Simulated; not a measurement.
Black phosphorus was calculated with r²SCAN-D4 (plane waves, PAW).

Run with plane-wave cutoff 600 eV, 12×12×8 k mesh (along the axes of the cell as run), Fermi–Dirac smearing 0.01 eV, scalar-relativistic PAW data made under PBE.

Starting structure:

```
CELL_PARAMETERS angstrom
      1.65500    -5.24000     0.00000
      1.65500     5.24000     0.00000
      0.00000     0.00000     4.38000
ATOMIC_POSITIONS crystal
  P  0.10170 0.89830 0.91940
  P  0.39830 0.60170 0.41940
  P  0.60170 0.39830 0.58060
  P  0.89830 0.10170 0.08060
```

Question: Into what structure does the relaxation of cell and atoms lead at this level, with the symmetry of the start kept?

Answer: The volume grows by 3.7 %; final space group Cmce.
```
CELL_PARAMETERS angstrom
      1.64838    -5.34472     0.00000
      1.64838     5.34472     0.00000
      0.00000     0.00000     4.47080
ATOMIC_POSITIONS crystal
  P  0.09882 0.90118 0.91442
  P  0.40118 0.59882 0.41442
  P  0.59882 0.40118 0.58558
  P  0.90118 0.09882 0.08558
```

```

Note: at this level the gap on the k mesh is only about 0.02 eV, so the calculation makes the solid nearly a metal, whereas real black phosphorus is a narrow-gap semiconductor.

The program is a code for electronic structure.
